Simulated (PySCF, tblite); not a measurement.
# C₃H₆NP: metal-cation adducts, part 4 of 4

tblite 0.8.0 and PySCF 2.14.0. Atoms count from 0. The steps go on from the part before.

## 26. Single point (C3H6NNaP+): PBE0-D3(BJ)/def2-TZVP

Geometry: PBE0-D3(BJ)/def2-SVP.

Job settings and geometry (Å):

```
{"job": {"kind": "sp", "xc": "PBE0", "basis": "def2-TZVP", "d3": "d3bj", "grid": 2}, "charge": 1, "multiplicity": 1}
N      3.108733    -0.638566     0.249929
C      1.994033    -0.559027    -0.051671
C      0.586561    -0.430635    -0.393771
C     -0.179131     0.472457     0.580148
P     -1.998047     0.692669     0.215395
H      0.157198    -1.446232    -0.416355
H      0.530356    -0.042551    -1.424576
H     -0.103528     0.078224     1.605854
H      0.267966     1.478905     0.599579
H     -2.286947    -0.690614     0.001991
H     -1.849956     0.964912    -1.179751
Na     5.284196    -0.806113     0.816141
```

Standard output:

```text
coarse grid: 11288 points
cycle   1  E = -675.7497229280  dE =  5.486e-01  |g| = 4.447e-01  |ddm| = 2.653e+00
cycle   2  E = -675.6167939236  dE =  1.329e-01  |g| = 9.062e-01  |ddm| = 8.841e-01
cycle   3  E = -675.7901307554  dE = -1.733e-01  |g| = 1.093e-01  |ddm| = 4.610e-01
cycle   4  E = -675.7924767706  dE = -2.346e-03  |g| = 3.994e-02  |ddm| = 9.925e-02
cycle   5  E = -675.7928530927  dE = -3.763e-04  |g| = 1.029e-02  |ddm| = 3.748e-02
cycle   6  E = -675.7928799473  dE = -2.685e-05  |g| = 2.007e-03  |ddm| = 1.265e-02
cycle   7  E = -675.7928805960  dE = -6.487e-07  |g| = 2.898e-04  |ddm| = 1.935e-03
final grid: 100088 points
cycle   8  E = -675.7873721095  dE = -4.727e-05  |g| = 6.674e-03  |ddm| = 6.687e-02
cycle   9  E = -675.7873671468  dE =  4.963e-06  |g| = 7.709e-03  |ddm| = 1.046e-02
cycle  10  E = -675.7873812791  dE = -1.413e-05  |g| = 1.700e-03  |ddm| = 6.599e-03
cycle  11  E = -675.7873818417  dE = -5.625e-07  |g| = 6.128e-04  |ddm| = 1.085e-03
cycle  12  E = -675.7873819164  dE = -7.475e-08  |g| = 1.335e-04  |ddm| = 3.685e-04
cycle  13  E = -675.7873819205  dE = -4.032e-09  |g| = 3.272e-05  |ddm| = 1.157e-04
converged SCF energy = -675.7873819205
```

Wall time 20 s (1 thread of Intel Xeon at 2.70GHz, shared host).

## 27. Geometry optimisation with GFN2-xTB

This step treats C₃H₆NNaP+, `N#CCCP.[Na+]`.

Job settings and geometry (Å):

```
{"job": {"kind": "relax", "xc": "GFN2-xTB", "basis": "xTB"}, "charge": 1, "multiplicity": 1}
N      3.113400    -0.641100     0.245400
C      1.970300    -0.540300    -0.065900
C      0.585200    -0.426100    -0.380600
C     -0.197600     0.491600     0.572300
P     -2.012700     0.701100     0.253600
H      0.113100    -1.429000    -0.418200
H      0.495500    -0.014800    -1.420300
H     -0.101600     0.089700     1.622700
H      0.264800     1.475100     0.620100
H     -2.324300    -0.677200     0.025100
H     -1.887300     0.976300    -1.162200
Na    -3.925700     2.391300     1.549900
```

Standard output:

```text
step      E/eV     max force
  0    -400.23993    5.673
  1    -399.39104   22.662
  2    -400.46167    2.102
  3    -400.48674    0.943
  4    -400.49966    0.577
  5    -400.50343    0.496
  6    -400.50873    0.133
  7    -400.50996    0.116
  8    -400.51223    0.150
  9    -400.51385    0.140
 10    -400.51570    0.130
 11    -400.51728    0.122
 12    -400.51905    0.133
 13    -400.52088    0.125
 14    -400.52253    0.096
 15    -400.52368    0.080
 16    -400.52440    0.059
 17    -400.52475    0.056
 18    -400.52490    0.028
 19    -400.52498    0.026
 20    -400.52508    0.029
 21    -400.52523    0.039
 22    -400.52542    0.053
 23    -400.52563    0.071
 24    -400.52587    0.078
 25    -400.52618    0.070
 26    -400.52653    0.081
 27    -400.52681    0.059
 28    -400.52697    0.027
 29    -400.52707    0.027
 30    -400.52719    0.033
 31    -400.52733    0.040
 32    -400.52746    0.026
 33    -400.52758    0.028
 34    -400.52773    0.039
 35    -400.52792    0.049
 36    -400.52811    0.042
 37    -400.52823    0.027
 38    -400.52830    0.024
 39    -400.52838    0.035
 40    -400.52850    0.047
 41    -400.52862    0.036
 42    -400.52869    0.026
 43    -400.52874    0.022
 44    -400.52879    0.026
 45    -400.52887    0.038
 46    -400.52897    0.034
 47    -400.52905    0.023
 48    -400.52909    0.018
 49    -400.52913    0.024
 50    -400.52917    0.032
 51    -400.52922    0.027
 52    -400.52926    0.018
 53    -400.52928    0.013
 54    -400.52929    0.009
```

The steps of the relaxation: (not every step is listed) (the energy doesn't fall at every step)

| step | energy from step 0 (eV) | largest force (eV/Å) |
| --- | --- | --- |
| 0 | 0.0000 | 5.6734 |
| 1 | 0.8489 | 22.6624 |
| 2 | -0.2217 | 2.1018 |
| 3 | -0.2468 | 0.9435 |
| 4 | -0.2597 | 0.5773 |
| 5 | -0.2635 | 0.4958 |
| 6 | -0.2688 | 0.1334 |
| 7 | -0.2700 | 0.1164 |
| 8 | -0.2723 | 0.1501 |
| 12 | -0.2791 | 0.1333 |
| 16 | -0.2845 | 0.0591 |
| 20 | -0.2851 | 0.0291 |
| 24 | -0.2859 | 0.0776 |
| 28 | -0.2870 | 0.0269 |
| 32 | -0.2875 | 0.0261 |
| 36 | -0.2882 | 0.0416 |
| 40 | -0.2886 | 0.0466 |
| 44 | -0.2889 | 0.0260 |
| 48 | -0.2892 | 0.0177 |
| 49 | -0.2892 | 0.0243 |
| 50 | -0.2892 | 0.0321 |
| 51 | -0.2893 | 0.0273 |
| 52 | -0.2893 | 0.0183 |
| 53 | -0.2894 | 0.0135 |
| 54 | -0.2894 | 0.0090 |

Distances of close pairs at the start and the end, largest changes first:

| bond | before (Å) | after (Å) | change (Å) |
| --- | --- | --- | --- |
| P4–H10 | 1.448 | 1.388 | -0.060 |
| P4–Na11 | 2.863 | 2.807 | -0.056 |
| N0–C1 | 1.189 | 1.141 | -0.048 |
| P4–H9 | 1.431 | 1.387 | -0.044 |
| C3–H7 | 1.129 | 1.096 | -0.033 |
| C2–H6 | 1.122 | 1.095 | -0.026 |
| C1–C2 | 1.425 | 1.447 | +0.022 |
| C3–P4 | 1.855 | 1.839 | -0.016 |

The final coordinates are the input of the step that follows.

## 28. Harmonic vibrations with GFN2-xTB

Job settings and geometry (Å):

```
{"job": {"kind": "ir", "xc": "GFN2-xTB", "basis": "xTB"}, "charge": 1, "multiplicity": 1}
N      3.007015    -0.571585     0.322338
C      1.916801    -0.517229    -0.008258
C      0.526982    -0.418885    -0.397889
C     -0.213696     0.503519     0.578926
P     -1.993051     0.677721     0.147300
H      0.094476    -1.425033    -0.392765
H      0.482872    -0.024770    -1.418918
H     -0.147654     0.110877     1.599920
H      0.237725     1.501888     0.575649
H     -2.288079    -0.666247    -0.029909
H     -1.849759     0.909131    -1.213454
Na    -3.680510     2.317189     1.678933
```

Standard output:

```text
mode    cm-1     km/mol
  1      46.1     10.31
  2      59.8      4.74
  3      67.3      7.42
  4     132.0     12.88
  5     155.6     17.41
  6     275.1     22.70
  7     279.4      2.27
  8     385.3      0.98
  9     502.4      4.83
 10     671.0      0.92
 11     761.2      8.00
 12     812.0     21.02
 13     856.8     15.19
 14     976.9      0.59
 15     981.8     23.33
 16    1040.4      4.92
 17    1092.2      7.61
 18    1131.5     29.67
 19    1202.1      9.02
 20    1208.8      2.45
 21    1290.0     16.07
 22    1412.7      9.71
 23    1415.6      2.96
 24    2339.7     38.43
 25    2349.7     97.36
 26    2421.6    161.19
 27    2923.1      1.32
 28    2936.8      8.24
 29    2945.1      4.06
 30    2952.9      4.02
ZPE 213.083  H(298)-E 238.180  G(298)-E 124.756 kJ/mol  S 380.43 J/(mol K)
```

Which atoms move in the most intense modes:

| cm⁻¹ | km/mol | atoms |
| --- | --- | --- |
| 156 | 17.4 | N0 33 %, P4 22 %, C2 16 % |
| 275 | 22.7 | H9 41 %, H10 39 % |
| 812 | 21.0 | H9 17 %, H10 17 %, H5 17 %, H6 16 % |
| 982 | 23.3 | C2 44 %, N0 18 % |
| 1132 | 29.7 | H10 48 %, H9 48 % |
| 2340 | 38.4 | H10 64 %, H9 34 % |
| 2350 | 97.4 | H9 63 %, H10 33 % |
| 2422 | 161.2 | C1 60 %, N0 40 % |

## 29. Relaxing the molecule at PBE0-D3(BJ)/def2-SVP

This step treats C₃H₆NNaP+, `N#CCCP.[Na+]`.

The job, as its differences from that of step 28:

```diff
@@ -1,2 +1,2 @@
-{"job": {"kind": "ir", "xc": "GFN2-xTB", "basis": "xTB"}, "charge": 1, "multiplicity": 1}
+{"job": {"xc": "PBE0", "basis": "def2-SVP", "d3": "d3bj", "grid": 1, "kind": "geom"}, "charge": 1, "multiplicity": 1}
 N      3.007015    -0.571585     0.322338
```

Standard output:

```text
step   0  E = -675.39365578  max force = 0.039210
step   1  E = -675.39691574  max force = 0.003487
step   2  E = -675.39713608  max force = 0.001728
step   3  E = -675.39716850  max force = 0.000540
step   4  E = -675.39716746  max force = 0.000776
step   5  E = -675.39715570  max force = 0.000761
step   6  E = -675.39715799  max force = 0.000344
step   7  E = -675.39716081  max force = 0.000244
step   8  E = -675.39716326  max force = 0.000267
step   9  E = -675.39716163  max force = 0.000510
step  10  E = -675.39716182  max force = 0.000305
step  11  E = -675.39716251  max force = 0.000125
optimisation converged
```

Run time: 90 s. Hardware: 1 thread of Intel Xeon at 2.70GHz, shared host.

Relaxation path:

| step | energy from step 0 (eV) | largest force component (eV/Å) |
| --- | --- | --- |
| 0 | 0.0000 | 2.0163 |
| 1 | -0.0887 | 0.1793 |
| 2 | -0.0947 | 0.0889 |
| 3 | -0.0956 | 0.0278 |
| 4 | -0.0956 | 0.0399 |
| 5 | -0.0952 | 0.0391 |
| 6 | -0.0953 | 0.0177 |
| 7 | -0.0954 | 0.0125 |
| 8 | -0.0954 | 0.0137 |
| 9 | -0.0954 | 0.0262 |
| 10 | -0.0954 | 0.0157 |
| 11 | -0.0954 | 0.0064 |

Close pairs (by a distance rule), those that changed most:

| bond | before (Å) | after (Å) | change (Å) |
| --- | --- | --- | --- |
| P4–Na11 | 2.807 | 2.854 | +0.047 |
| P4–H9 | 1.387 | 1.421 | +0.034 |
| P4–H10 | 1.388 | 1.421 | +0.033 |
| N0–C1 | 1.141 | 1.156 | +0.016 |
| C1–C2 | 1.447 | 1.458 | +0.012 |
| C2–H5 | 1.095 | 1.102 | +0.007 |
| C2–H6 | 1.095 | 1.102 | +0.007 |
| C3–P4 | 1.839 | 1.846 | +0.007 |

The end geometry stands in the next job.

| at the end point | value |
| --- | --- |
| point group (found at 0.08 Å tolerance) | Cs |
| rotational constants (GHz, main isotopes) | 8.799, 0.715, 0.671 |

## 30. Single point (C₃H₆NNaP+): PBE0-D3(BJ)/def2-TZVP

Geometry: PBE0-D3(BJ)/def2-SVP.

Job settings and geometry (Å):

```
{"job": {"kind": "sp", "xc": "PBE0", "basis": "def2-TZVP", "d3": "d3bj", "grid": 2}, "charge": 1, "multiplicity": 1}
N      3.052558    -0.637760     0.346243
C      1.951154    -0.580235    -0.000960
C      0.551342    -0.467647    -0.394033
C     -0.198175     0.486466     0.539875
P     -1.984683     0.730668     0.145354
H      0.099228    -1.472815    -0.377729
H      0.506772    -0.115789    -1.437689
H     -0.143248     0.127563     1.580183
H      0.272812     1.482498     0.530767
H     -2.438108    -0.609713     0.014137
H     -1.937159     1.037666    -1.241057
Na    -3.647841     2.416761     1.738356
```

Standard output:

```text
coarse grid: 11288 points
cycle   1  E = -675.7161813655  dE =  6.067e-01  |g| = 4.455e-01  |ddm| = 2.583e+00
cycle   2  E = -675.5635622452  dE =  1.526e-01  |g| = 9.532e-01  |ddm| = 1.675e+00
cycle   3  E = -675.7660471602  dE = -2.025e-01  |g| = 1.001e-01  |ddm| = 1.213e+00
cycle   4  E = -675.7678944415  dE = -1.847e-03  |g| = 4.672e-02  |ddm| = 1.175e-01
cycle   5  E = -675.7684124873  dE = -5.180e-04  |g| = 1.102e-02  |ddm| = 3.831e-02
cycle   6  E = -675.7684410737  dE = -2.859e-05  |g| = 1.902e-03  |ddm| = 8.563e-03
cycle   7  E = -675.7684418774  dE = -8.037e-07  |g| = 6.214e-04  |ddm| = 2.896e-03
final grid: 100088 points
cycle   8  E = -675.7611400603  dE = -4.323e-05  |g| = 7.032e-03  |ddm| = 6.708e-02
cycle   9  E = -675.7611367472  dE =  3.313e-06  |g| = 7.612e-03  |ddm| = 1.256e-02
cycle  10  E = -675.7611505557  dE = -1.381e-05  |g| = 1.023e-03  |ddm| = 6.270e-03
cycle  11  E = -675.7611507591  dE = -2.034e-07  |g| = 5.015e-04  |ddm| = 1.135e-03
cycle  12  E = -675.7611508059  dE = -4.680e-08  |g| = 1.792e-04  |ddm| = 4.854e-04
cycle  13  E = -675.7611508126  dE = -6.726e-09  |g| = 3.553e-05  |ddm| = 1.182e-04
converged SCF energy = -675.7611508126
```

Run time: 19 s. Hardware: 1 thread of Intel Xeon at 2.70GHz, shared host.

## 31. Metal-cation adducts: PBE0-D3(BJ)/def2-TZVP

This step combines the energies above: geometries from PBE0-D3(BJ)/def2-SVP, zero-point and thermal terms from GFN2-xTB.

Job settings and geometry (Å):

```
{"job": {"kind": "mc", "partners": ["Cu+", "K+", "Na+"], "geom": {"xc": "PBE0", "basis": "def2-SVP", "d3": "d3bj", "grid": 1}, "level": {"xc": "PBE0", "basis": "def2-TZVP", "d3": "d3bj"}}, "charge": 0, "multiplicity": 1}
N      3.097198    -0.634963     0.250689
C      1.981067    -0.548988    -0.042931
C      0.567739    -0.418487    -0.383811
C     -0.195137     0.477016     0.592907
P     -2.009451     0.704895     0.242228
H      0.124060    -1.427302    -0.409433
H      0.495127    -0.020603    -1.409303
H     -0.113063     0.080673     1.617711
H      0.255799     1.481942     0.621371
H     -2.314984    -0.674531     0.019756
H     -1.880362     0.980292    -1.155325
```

Output (the driver's rows laid out field by field):

```text
metal-cation adducts, PBE0-D3(BJ)/def2-TZVP // PBE0-D3(BJ)/def2-SVP

row 1
  formula                 C3H6CuNP
  charge                  1
  multiplicity            1
  smiles                  N#CCCP.[Cu+]
  kept                    yes
  pieces                  1
  point_group             Cs
  partner                 Cu+
  start_atom              0
  bound_to                0 N 1.871
  nearest                 0 N 1.871
  parent_bonds_kept       yes
  electronic              260.5
  enthalpy                260.67
  free_energy             229.3
  partner_charge          0.816

row 2
  formula                 C3H6CuNP
  charge                  1
  multiplicity            1
  smiles                  N#CCCP.[Cu+]
  kept                    yes
  pieces                  1
  point_group             Cs
  partner                 Cu+
  start_atom              4
  bound_to                4 P 2.219
  nearest                 4 P 2.219
  parent_bonds_kept       yes
  electronic              246.51
  enthalpy                244.16
  free_energy             211.27
  partner_charge          0.639

row 3
  formula                 C3H6KNP
  charge                  1
  multiplicity            1
  smiles                  N#CCCP.[K+]
  kept                    yes
  pieces                  1
  point_group             Cs
  partner                 K+
  start_atom              0
  bound_to                0 N 2.648
  nearest                 0 N 2.648
  parent_bonds_kept       yes
  electronic              106.01
  enthalpy                105.6
  free_energy             76.74

row 4
  formula                 C3H6KNP
  charge                  1
  multiplicity            1
  smiles                  N#CCCP.[K+]
  kept                    yes
  pieces                  1
  point_group             Cs
  partner                 K+
  start_atom              4
  bound_to                4 P 3.339
  nearest                 4 P 3.339
  parent_bonds_kept       yes
  electronic              44.53
  enthalpy                43.36
  free_energy             15.07

row 5
  formula                 C3H6NNaP
  charge                  1
  multiplicity            1
  smiles                  N#CCCP.[Na+]
  kept                    yes
  pieces                  1
  point_group             Cs
  partner                 Na+
  start_atom              0
  bound_to                0 N 2.254
  nearest                 0 N 2.254
  parent_bonds_kept       yes
  electronic              143.16
  enthalpy                142.82
  free_energy             113.25
  partner_charge          0.918

row 6
  formula                 C3H6NNaP
  charge                  1
  multiplicity            1
  smiles                  N#CCCP.[Na+]
  kept                    yes
  pieces                  1
  point_group             Cs
  partner                 Na+
  start_atom              4
  bound_to                4 P 2.854
  nearest                 4 P 2.854
  parent_bonds_kept       yes
  electronic              74.29
  enthalpy                73.11
  free_energy             44.36
  partner_charge          0.874
```

Run time: 9.7 min. Hardware: 1 thread of Intel Xeon at 2.70GHz, shared host.

Some single points behind these values are not shown above.

Energy given off on binding (kJ/mol, gas phase, 298 K for the thermal columns):

| partner | nearest atom | electronic | enthalpy | free energy |
| --- | --- | --- | --- | --- |
| Cu+ at N0 | N0, 1.87 Å | 260.5 | 260.7 | 229.3 |
| Cu+ at P4 | P4, 2.22 Å | 246.5 | 244.2 | 211.3 |
| K+ at N0 | N0, 2.65 Å | 106.0 | 105.6 | 76.7 |
| K+ at P4 | P4, 3.34 Å | 44.5 | 43.4 | 15.1 |
| Na+ at N0 | N0, 2.25 Å | 143.2 | 142.8 | 113.2 |
| Na+ at P4 | P4, 2.85 Å | 74.3 | 73.1 | 44.4 |

## 32. What came out

The summary covers parts 1 to 4.

| quantity | value |
| --- | --- |
| strongest single infrared mode (GFN2-xTB) | 2413 cm⁻¹, 212 km/mol |
| zero-point energy (GFN2-xTB) | 50.5 kcal/mol |
| point group | Cs |
| rotational constants (main isotopes) | 22.76, 1.44, 1.39 GHz |
| binding enthalpy (−ΔH), Cu+ at N0 (PBE0-D3(BJ)/def2-TZVP) | 260.7 kJ/mol |
| binding enthalpy (−ΔH), Cu+ at P4 (PBE0-D3(BJ)/def2-TZVP) | 244.2 kJ/mol |
| binding enthalpy (−ΔH), K+ at N0 (PBE0-D3(BJ)/def2-TZVP) | 105.6 kJ/mol |
| binding enthalpy (−ΔH), K+ at P4 (PBE0-D3(BJ)/def2-TZVP) | 43.4 kJ/mol |
| binding enthalpy (−ΔH), Na+ at N0 (PBE0-D3(BJ)/def2-TZVP) | 142.8 kJ/mol |
| binding enthalpy (−ΔH), Na+ at P4 (PBE0-D3(BJ)/def2-TZVP) | 73.1 kJ/mol |

What this shows: No mode is imaginary among the 27: a minimum at this level. The strongest single mode, at 2413 cm⁻¹, moves mainly C1 and N0. Unscaled tight-binding wavenumbers are off by several per cent, some by more. Its intensities can rank the bands wrongly. Over 3 steps the energy fell by 0.067 eV; of the close pairs, P4–H10 changed most, 1.396 to 1.430 Å (PBE0/def2-SVP). At PBE0-D3(BJ)/def2-TZVP the binding enthalpy (−ΔH) runs from 43.4 kJ/mol (K+ at P4) to 260.7 kJ/mol (Cu+ at N0).
